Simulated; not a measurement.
Species: sum formula Si2N2H7 (charge 0, doublet). It need not be the lowest isomer of its formula. SMILES: N[SiH2][N][SiH3]
Geometry from a B3LYP-D3(BJ)/def2-TZVP optimisation:
```
N
Si 1 1.7184
Si 1 1.7224 2 139.63
N 3 1.7107 1 117.53 2 173.27
H 4 1.0078 3 120.44 1 -82.43
H 4 1.0082 5 111.10 3 -150.56
H 2 1.4833 1 108.41 3 -135.23
H 3 1.4834 4 106.05 5 39.58
H 3 1.4854 8 112.31 4 -118.22
H 2 1.4857 7 109.25 1 115.38
H 2 1.4863 7 108.37 10 118.15
```
Charge 0, spin multiplicity 2.


Quantity: enthalpy of formation at 298 K (from the atomisation energy, B3LYP-D3(BJ)/def2-TZVP harmonic zero-point and thermal terms from the program, and the atoms' enthalpies of formation in the G2/97 table, which holds older values for B and Si; no spin-orbit terms, and no core term in the frozen-core levels), in kcal/mol. Cores are frozen in the correlated levels unless marked. UHF or UKS for open shells. Spin-orbit coupling is left out. Non-relativistic. The coupled-cluster limit lacks core correlation, which all-electron functionals hold. CBS marks a two-point X^-3 extrapolation of the correlation energy; Hartree-Fock from the larger set.

```
level                        program  enthalpy of formation at 298 K (kcal/mol)
--------------------  --------------  -----------------------------------------
HF/6-31G                     unnamed                                      373.5
PBE/def2-TZVPD               unnamed                                       17.8
BLYP-D4/def2-TZVPD   unnamed + dftd4                                       12.1
revPBE-D4/def2-TZVPD  unnamed + dftd4                                       28.8
B3LYP-D4/def2-TZVPD  unnamed + dftd4                                        9.7
PBE0/STO-3G                  unnamed                                     -125.3
PBE0/def2-QZVPP              unnamed                                       26.6
```

Problem. Predict the CCSD(T)/CBS(cc-pV(T+d)Z,cc-pV(Q+d)Z) result.

Solution. 15.4 kcal/mol, so PBE0/def2-QZVPP differs from it by 11.2 kcal/mol.
